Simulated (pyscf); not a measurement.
H₂S (SMILES S) + HC≡CH (SMILES C#C) → H₂S (SMILES S) + HC≡CH (SMILES C#C) (four-centre exchange; singlet surface; H–S, C–H broken, H–S, C–H formed). PySCF, gas phase, ωB97X-D3(BJ)/def2-SVP geometries. MP2 and CC: frozen core, UHF for open shells. ΔMP2 is the change of the MP2 total energy from the triple- to the quadruple-zeta basis. Energies in kcal/mol from the separated reactants.

```tsv
level	barrier	reaction energy
B3LYP-D3(BJ)/def2-TZVP	___	0.0
M06-2X/def2-TZVP	71.2	0.0
ωB97M-D3(BJ)/def2-TZVP	72.3	0.0
HF/def2-TZVP	94.0	0.0
MP2/def2-QZVPP	73.0	0.0
CCSD(T)/def2-TZVPP	68.0	0.0
CCSD(T)/def2-TZVPP + ΔMP2(QZVPP)	___	0.0
```

Task: Fill in the missing entries.

Result: 
- B3LYP-D3(BJ)/def2-TZVP, barrier: 60.9
- CCSD(T)/def2-TZVPP + ΔMP2(QZVPP), barrier: 67.0

The same reactants have a lower exit, to H₂C=CH–SH (barrier +56.0 kcal/mol at ωB97M-D3(BJ), against +72.3 kcal/mol here). One saddle was located; it need not be the lowest between these sides. One closed-shell reference is unstable to symmetry breaking; treat the single-reference values with care. The CCSD(T) − MP2 part came from the unnamed code, without density fitting, on the same reference. The largest closed-shell T1 diagnostic is 0.045, which may signal static correlation.
